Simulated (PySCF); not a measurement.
All of these have the formula C7H7F. Computed, not measured: PySCF, TDDFT CAM-B3LYP/def2-SVPD, vertical, gas phase, core orbitals frozen in the response. Geometries: GFN2-xTB; one conformer of each isolated species. Triplets are in the Tamm–Dancoff approximation. 'Strongest' means the level of largest summed f among the lowest 8 singlets; it needn't be the same kind of state in each.

Problem. Rank by computed HOMO–LUMO gap, highest first.
A. `Cc1ccc(F)cc1`
B. `C#C[C@@H]1C[C@]12C[C@@H]2F`
C. `Cc1cccc(F)c1`
D. `FCC1=CC=CC=C1`

Solution. B (10.03 eV), D (9.12 eV), C (8.98 eV), A (8.73 eV).

```tsv
SMILES	gap (eV)	T1 (eV)	first f ≥ 0.01 (nm)	f (S1)	LUMO (eV)	f (strongest)	S1 mainly
C#C[C@@H]1C[C@]12C[C@@H]2F	10.03	5.35	186	0.000	1.28	0.05	H→L+2 (34%)
FCc1ccccc1	9.12	4.14	201	0.002	0.65	0.69	H→L (30%)
Cc1cccc(F)c1	8.98	4.13	228	0.011	0.64	0.71	H→L (63%)
Cc1ccc(F)cc1	8.73	4.11	232	0.021	0.55	0.69	H→L (76%)
```

H and L stand for HOMO and LUMO.

Cost: 4 timed runs behind this (TDDFT CAM-B3LYP/def2-SVPD; inputs of 15 atoms) needed 32 to 69 s of wall time each, on one thread (processor not recorded).
